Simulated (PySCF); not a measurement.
Compound: C3H4O2.
Bonds: C1–C2 (double), C2–O3, O3–C4, C4–O5 (double). Hydrogens: H6, H7 on C1; H8 on C2; H9 on C4.

The same species was optimised twice, with GFN2-xTB and with PBE0-D3(BJ)/def2-SVP (PySCF), and the same property calculations (PySCF, gas phase) were run on both structures.

```tsv
coordinate	GFN2-xTB	PBE0-D3(BJ)/def2-SVP	change
C1–H7 (Å)	1.073	1.090	+0.017
C1–H6 (Å)	1.075	1.092	+0.017
O3–C4 (Å)	1.328	1.345	+0.017
C2–H8 (Å)	1.082	1.093	+0.011
C1=C2 (Å)	1.319	1.328	+0.009
C2–O3 (Å)	1.381	1.373	-0.008
C4–H9 (Å)	1.103	1.108	+0.005
C4=O5 (Å)	1.194	1.194	0.000
O3–C4–O5 (°)	127.1	125.8	-1.3
H6–C1–H7 (°)	118.0	119.1	+1.1
C2–C1–H7 (°)	120.6	119.6	-1.0
O5–C4–H9 (°)	124.7	125.6	+0.9
C1–C2–O3 (°)	120.9	120.2	-0.7
C1–C2–H8 (°)	124.5	125.3	+0.8
O3–C4–H9 (°)	108.2	108.6	+0.4
C2–C1–H6 (°)	121.4	121.2	-0.2
C1–C2–O3–C4 (°)	180	-179	+1
C2–O3–C4–O5 (°)	0	-1	-1
```

Rotational constants: A = 21108, B = 3183, C = 2766 MHz (GFN2-xTB) against A = 20938, B = 3185, C = 2764 MHz (PBE0-D3(BJ)/def2-SVP). Point groups within 0.08 Å: Cs and Cs.

On the GFN2-xTB structure: HOMO (eV) -7.70 [PBE0/pcSseg-1]; LUMO (eV) -0.62 [PBE0/pcSseg-1]; dipole (D) 1.74 [PBE0/pcSseg-1]; GIAO shielding of C1 (ppm) 82.7 [PBE0/pcSseg-1]; GIAO shielding of C2 (ppm) 39.1 [PBE0/pcSseg-1]; GIAO shielding of O3 (ppm) 74.2 [PBE0/pcSseg-1]; GIAO shielding of C4 (ppm) 25.4 [PBE0/pcSseg-1]; GIAO shielding of O5 (ppm) -106.6 [PBE0/pcSseg-1].

Task: What do these properties become on the PBE0-D3(BJ)/def2-SVP structure?

Result: 
| property | level | on GFN2-xTB | on PBE0-D3(BJ)/def2-SVP | change |
| --- | --- | --- | --- | --- |
| HOMO (eV) | PBE0/pcSseg-1 | -7.70 | -7.59 | +0.11 |
| LUMO (eV) | PBE0/pcSseg-1 | -0.62 | -0.68 | -0.06 |
| dipole (D) | PBE0/pcSseg-1 | 1.74 | 1.58 | -0.16 |
| energy, GFN2-xTB geometry as zero (kcal/mol) | PBE0/pcSseg-1 | 0.0 | -0.3 | -0.3 |
| GIAO shielding of C1 (ppm) | PBE0/pcSseg-1 | 82.7 | 80.9 | -1.8 |
| GIAO shielding of C2 (ppm) | PBE0/pcSseg-1 | 39.1 | 37.9 | -1.2 |
| GIAO shielding of O3 (ppm) | PBE0/pcSseg-1 | 74.2 | 67.6 | -6.6 |
| GIAO shielding of C4 (ppm) | PBE0/pcSseg-1 | 25.4 | 24.7 | -0.7 |
| GIAO shielding of O5 (ppm) | PBE0/pcSseg-1 | -106.6 | -111.3 | -4.7 |

The heavy atoms differ by 0.008 Å rms after alignment. Among all bonds C1–H6, C1–H7 and O3–C4 change most and about equally (+0.017 Å). Changes are differences of the printed values. Neither structure is proved a minimum here.

The values belong to the conformer `[CH2:1]=[CH:2][O:3][CH:4]=[O:5]`: C1–C2–O3–C4 -179°, C2–O3–C4–O5 -1°.

Wall-clock times with 9 atoms in the input: PBE0/pcSseg-1 NMR shielding (2 runs), 4.5 to 6 s each; PBE0-D3(BJ)/def2-SVP geometry optimisation, 24 s. They ran on one thread (processor not recorded). This isn't a like-for-like benchmark.
